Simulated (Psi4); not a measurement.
**One shape, several levels: triplet C4H7ClO**

Wanted: a comparison of 4 runs (UCAM-B3LYP/6-31G*, UM06-2X/6-31G*, UM06-L/6-31G*, UPBE0/6-31G*) of triplet C4H7ClO. 

The calculation is run with Psi4 1.11.

1 further run of the same task is left out (set aside as unsound or not needed). Runs told in other sessions of the task aren't counted.

## 1. The structure to begin with

The species is C4H7ClO (13 atoms), meant as a triplet with charge 0. SMILES of the parent species: `C=COCCCl`. The shape is that of a PBE0-D4/def2-TZVP optimisation. This is one conformer, not always the lowest. That shape belongs to the parent species and isn't relaxed for this state.

Bond lengths: C1–C2 1.328 Å, C2–O3 1.347 Å, O3–C4 1.410 Å, C4–C5 1.508 Å, C5–Cl6 1.776 Å, C1–H7 1.081 Å, C1–H8 1.081 Å, C2–H9 1.084 Å, C4–H10 1.096 Å, C4–H11 1.096 Å, C5–H12 1.089 Å, C5–H13 1.089 Å. Some angles: C1–C2–O3 127.8°, C2–O3–C4 116.6°, O3–C4–C5 106.6°, C4–C5–Cl6 109.5°, C1–C2–H9 122.1°, O3–C2–H9 110.1°, C2–C1–H7 118.6°, C2–C1–H8 123.7°, O3–C4–H10 110.5°, O3–C4–H11 110.5°.

## 2. Energy and gradient at UCAM-B3LYP/6-31G(d) (spherical functions) (run 1)

c4h7clo.inp reads:

```
memory 2200 mb

molecule mol {
  0 3
  C      4.07035669    -0.45037843     1.07158810
  C      2.87072075     1.48660975     0.01729099
  O      0.40339984     1.65320800    -0.58919771
  C     -1.10437484    -0.47498266    -0.04678962
  C     -3.75235358     0.16544552    -0.88552566
  Cl    -5.78481072    -2.43236098    -0.26524196
  H      6.07220026    -0.27862122     1.43855401
  H      3.15623947    -2.20302382     1.58929747
  H      3.83750464     3.22328695    -0.48186126
  H     -1.06665591    -0.89230978     1.98179358
  H     -0.40364550    -2.13824401    -1.06332999
  H     -4.48101307     1.79384142     0.13972635
  H     -3.81758692     0.54751035    -2.90628540
  units au
  symmetry c1
  no_reorient
  no_com
}

set reference uks
set puream true
set e_convergence 1e-09
set d_convergence 1e-08
set scf_type pk
set dft_radial_points 99
set dft_spherical_points 590
set maxiter 100

e_tot, wfn = gradient('cam-b3lyp/6-31G*', return_wfn=True)
```

Command:

```
$ psi4 -i c4h7clo.inp -o c4h7clo.out -n 1
```

c4h7clo.out:

```text
[...]
  Running in c1 symmetry.
[...]
  Nuclear repulsion =  277.781626127264133
[...]
  Multiplicity = 3
[...]
  Nalpha       = 29
  Nbeta        = 27
[...]
    Number of basis functions: 102
[...]
   @UKS iter   1:  -691.11007997420563    1.58057e-01   8.01755e-03 ADIIS/DIIS
[...]
   @UKS iter  16:  -691.72761187673916   -3.86535e-12   7.09773e-09 DIIS
[...]
   @S^2 Observed:                2.006582610E+00
[...]
  @UKS Final Energy:  -691.72761187673916
   => Energetics <=
    Nuclear Repulsion Energy =            277.7816261272641327
    One-Electron Energy =               -1499.7918760628590462
    Two-Electron Energy =                 575.7844387109198578
    DFT Exchange-Correlation Energy =     -45.5018006520641620
    Empirical Dispersion Energy =           0.0000000000000000
    VV10 Nonlocal Energy =                  0.0000000000000000
    Total Energy =                       -691.7276118767391608
  UHF NO Occupations:
  HONO-2 :   27  A 1.9986577
  HONO-1 :   28  A 1.0000000
[...]
  -Total Gradient:
     Atom            X                  Y                   Z
    ------   -----------------  -----------------  -----------------
       1       -0.083115107858     0.150933024315    -0.079890438386
       2        0.062487143176    -0.168282663410     0.082501999945
       3        0.012521764472     0.007909812592    -0.000508929464
       4        0.000589785314     0.003376124239    -0.001246387748
       5        0.000675326183    -0.003266692029     0.001474091290
       6        0.005237230939     0.005815592733    -0.001237997264
       7       -0.000183203190     0.002875441816    -0.001219016966
       8       -0.003115215707     0.001231834472    -0.001184357267
       9        0.002078106437     0.001168123199    -0.000026190694
      10        0.002034919025     0.000245125930     0.000329427350
      11        0.002019023452     0.000250745881     0.000347694845
      12       -0.000545246664    -0.001261256741    -0.000008401427
[...]
```

It took 2 min on 1 thread of Intel Xeon Platinum 8259CL at 2.50GHz (Skylake/Cascade Lake), shared host; peak memory 1.1 GiB.

## 3. Energy and forces at UM06-2X/6-31G(d) (spherical functions) (run 2)

calc.in reads:

```
memory 2200 MB

molecule {
  0 3
  C      2.153940    -0.238330     0.567060
  C      1.519120     0.786680     0.009150
  O      0.213470     0.874840    -0.311790
  C     -0.584410    -0.251350    -0.024760
  C     -1.985660     0.087550    -0.468600
  Cl    -3.061190    -1.287150    -0.140360
  H      3.213270    -0.147440     0.761250
  H      1.670210    -1.165790     0.841020
  H      2.030720     1.705690    -0.254990
  H     -0.564450    -0.472190     1.048720
  H     -0.213600    -1.131510    -0.562690
  H     -2.371250     0.949260     0.073940
  H     -2.020180     0.289730    -1.537940
  units angstrom
  symmetry c1
  no_reorient
  no_com
}

set globals {
  basis 6-31G*
  reference uks
  puream true
  e_convergence 1e-09
  d_convergence 1e-08
  scf_type pk
  dft_radial_points 99
  dft_spherical_points 590
  maxiter 100
}

result, w = gradient('m06-2x', return_wfn=True)
print_variables()
```

Command:

```
$ psi4 calc.in calc.out -n 1
```

calc.out:

```text
[...]
  Running in c1 symmetry.
[...]
  Nuclear repulsion =  277.781626051596788
[...]
  Multiplicity = 3
[...]
  Nalpha       = 29
  Nbeta        = 27
[...]
    Number of basis functions: 102
[...]
   @UKS iter   1:  -691.18701551828042    1.68885e-01   7.45994e-03 ADIIS/DIIS
[...]
   @UKS iter  16:  -691.70032320744735   -2.50111e-12   3.46388e-09 DIIS
[...]
   @S^2 Observed:                2.008040851E+00
[...]
  @UKS Final Energy:  -691.70032320744735
   => Energetics <=
    Nuclear Repulsion Energy =            277.7816260515967883
    One-Electron Energy =               -1499.6365020793155054
    Two-Electron Energy =                 559.3600665751584984
    DFT Exchange-Correlation Energy =     -29.2055137548870221
    Empirical Dispersion Energy =           0.0000000000000000
    VV10 Nonlocal Energy =                  0.0000000000000000
    Total Energy =                       -691.7003232074473544
  UHF NO Occupations:
  HONO-2 :   27  A 1.9986067
  HONO-1 :   28  A 1.0000000
[...]
  -Total Gradient:
     Atom            X                  Y                   Z
    ------   -----------------  -----------------  -----------------
       1       -0.085238359887     0.154214780161    -0.081694268373
       2        0.065779757060    -0.170712361498     0.084214526723
       3        0.013119137981     0.007475150987    -0.000200709882
       4       -0.001667835478     0.002924889439    -0.001553703308
       5        0.001896565462    -0.003275259663     0.001743412013
       6        0.003761205726     0.004745047065    -0.001121430132
       7        0.000849724240     0.002936220369    -0.001019557626
       8       -0.003061324851     0.000720056890    -0.000963941976
       9        0.002200381898     0.001683180985    -0.000210976522
      10        0.002058687558     0.000334696815    -0.000524590576
      11        0.001748162836     0.000894057543     0.000847084543
      12       -0.000580720025    -0.001240337532    -0.000388109270
[...]
```

Run time: 2.7 min. Hardware: 1 thread of Intel Xeon Platinum 8259CL at 2.50GHz (Skylake/Cascade Lake), shared host; peak memory 1.1 GiB.

Run 3 isn't shown in full; the table further down has it.

## 4. Energy and forces at UPBE0/6-31G(d) (spherical functions) (run 4)

c4h7clo.xyz reads:

```xyz
13
C4H7ClO
C      2.153940    -0.238330     0.567060
C      1.519120     0.786680     0.009150
O      0.213470     0.874840    -0.311790
C     -0.584410    -0.251350    -0.024760
C     -1.985660     0.087550    -0.468600
Cl    -3.061190    -1.287150    -0.140360
H      3.213270    -0.147440     0.761250
H      1.670210    -1.165790     0.841020
H      2.030720     1.705690    -0.254990
H     -0.564450    -0.472190     1.048720
H     -0.213600    -1.131510    -0.562690
H     -2.371250     0.949260     0.073940
H     -2.020180     0.289730    -1.537940
```

c4h7clo.py reads:

```python
import psi4

psi4.set_memory(2200000000)
psi4.set_num_threads(1)
psi4.set_output_file('psi4.out', False)

with open('c4h7clo.xyz') as f:
    atoms = ''.join(f.readlines()[2:])
m = psi4.geometry('0 3\n' + atoms + 'symmetry c1')

psi4.set_options({
    'reference': 'uks',
    'puream': True,
    'e_convergence': 1e-09,
    'd_convergence': 1e-08,
    'scf_type': 'pk',
    'dft_radial_points': 99,
    'dft_spherical_points': 590,
    'maxiter': 100,
})

result, w = psi4.gradient("pbe0/6-31G*", molecule=m, return_wfn=True)
print('gradient / Eh bohr^-1')
print(result.np.round(6))
print(f'energy = {w.energy():.10f} Eh')
```

Command:

```
$ python c4h7clo.py
```

psi4.out:

```text
[...]
  Running in c1 symmetry.
[...]
  Nuclear repulsion =  277.781626051596788
[...]
  Multiplicity = 3
[...]
  Nalpha       = 29
  Nbeta        = 27
[...]
    Number of basis functions: 102
[...]
   @UKS iter   1:  -690.69194509363126    3.86902e-01   8.83329e-03 ADIIS/DIIS
[...]
   @UKS iter  16:  -691.41493166489954   -1.13687e-12   4.50851e-09 DIIS
[...]
   @S^2 Observed:                2.007572822E+00
[...]
  @UKS Final Energy:  -691.41493166489954
   => Energetics <=
    Nuclear Repulsion Energy =            277.7816260515967883
    One-Electron Energy =               -1499.7573277138410504
    Two-Electron Energy =                 576.6246208501983119
    DFT Exchange-Correlation Energy =     -46.0638508528535198
    Empirical Dispersion Energy =           0.0000000000000000
    VV10 Nonlocal Energy =                  0.0000000000000000
    Total Energy =                       -691.4149316648995409
  UHF NO Occupations:
  HONO-2 :   27  A 1.9983566
  HONO-1 :   28  A 1.0000000
[...]
  -Total Gradient:
     Atom            X                  Y                   Z
    ------   -----------------  -----------------  -----------------
       1       -0.082475083913     0.148898600715    -0.078918378757
       2        0.063237226618    -0.165302290385     0.081447224769
       3        0.013427193521     0.007737976184    -0.000240755318
       4       -0.000384846150     0.001170474986    -0.000557326103
       5        0.000857560163    -0.000429365848     0.000352320235
       6        0.003249550687     0.003566670728    -0.000750532117
       7       -0.000677357105     0.003039600719    -0.001394545219
       8       -0.002903518187     0.001953551174    -0.001433315390
       9        0.002148089386     0.000603226334     0.000219575414
      10        0.002197538967     0.000556182310    -0.000826408520
      11        0.001800163987     0.001278531378     0.000943767714
      12        0.000027613382    -0.002039038366    -0.000658425252
[...]
```

The script printed:

```text
gradient / Eh bohr^-1
[[-8.24750e-02  1.48899e-01 -7.89180e-02]
 [ 6.32370e-02 -1.65302e-01  8.14470e-02]
 [ 1.34270e-02  7.73800e-03 -2.41000e-04]
 [-3.85000e-04  1.17000e-03 -5.57000e-04]
 [ 8.58000e-04 -4.29000e-04  3.52000e-04]
 [ 3.25000e-03  3.56700e-03 -7.51000e-04]
 [-6.77000e-04  3.04000e-03 -1.39500e-03]
 [-2.90400e-03  1.95400e-03 -1.43300e-03]
 [ 2.14800e-03  6.03000e-04  2.20000e-04]
 [ 2.19800e-03  5.56000e-04 -8.26000e-04]
 [ 1.80000e-03  1.27900e-03  9.44000e-04]
 [ 2.80000e-05 -2.03900e-03 -6.58000e-04]
 [-5.09000e-04 -1.03000e-03  1.81400e-03]]
energy = -691.4149316649 Eh
```

Wall time 94 s (1 thread of Intel Xeon Platinum 8259CL at 2.50GHz (Skylake/Cascade Lake), shared host); peak memory 1 GiB.

## 5. The series

```
run                                    level      task  energy (Eh)  dipole moment (D)  HOMO energy (eV)   ⟨S²⟩  wall time
  1  UCAM-B3LYP/6-31G* (spherical functions)  gradient  -691.727612               0.92             -3.50  2.007      2 min
  2     UM06-2X/6-31G* (spherical functions)  gradient  -691.700323               1.02             -3.22  2.008    2.7 min
  3      UM06-L/6-31G* (spherical functions)    energy  -691.790071               0.86             -0.96  2.010    2.8 min
  4       UPBE0/6-31G* (spherical functions)  gradient  -691.414932               0.93             -2.20  2.008       94 s
```

## 6. What came out

| quantity | value |
| --- | --- |
| run 4: total energy | -691.41493 Eh |
| run 4: dipole moment | 0.93 D |
| run 4: HOMO energy (highest over α and β) | -2.20 eV |
| run 4: ⟨S²⟩ | 2.008 |
| run 4: largest force on an atom | 10.018 eV/Å |

The dipole moment (its size) runs from 0.86 D (UM06-L/6-31G*) to 1.02 D (UM06-2X/6-31G*). Totals of different functionals can't be ranked against each other. All runs together took 9 min, the longest 2.8 min.
